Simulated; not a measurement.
Program: an electronic-structure code. Geometries: PBE0-D4/def2-TZVP. ΔE: electronic, gas phase. CCSD(T)/CBS adds triple-zeta CCSD(T) − MP2 to the extrapolated MP2 energy (def2 sets, frozen cores). One conformer a species, not always the lowest.

`F[C@H]1[C@H](F)[C@H]1F` → `FCC=C(F)F`  (isomerisation)

| species | HF/def2-SVP energy (Eh) |
| --- | --- |
| `F[C@H]1[C@H](F)[C@H]1F` | -413.26530 |
| `FCC=C(F)F` | -413.29871 |

**Question.** Work out ΔE.

**Answer.** ΔE = (-413.29871) − (-413.26530) = -0.03341 Eh = -0.91 eV. CCSD(T)/CBS gives -0.95 eV.

Largest T1 diagnostic among the species: 0.012.

Leaving LDA and LC-ωPBE aside and taking each functional with its dispersion term where it has one, the values, not all of them listed here, spread over 0.27 eV, from BLYP-D4 to ωB97X-V. LDA lies +0.08 eV from PBE without D4. From BLYP to BHLYP (50 % exact exchange), in def2-TZVPP and without D4, ΔE moves by +0.12 eV.

Wall-clock times of runs on species here: CCSD(T)/def2-TZVPP single point (2 runs), 90 s to 2.5 min each. They ran on 4 threads of Arm Neoverse V1 or Intel Xeon Platinum 8488C. Shared hosts; development build.
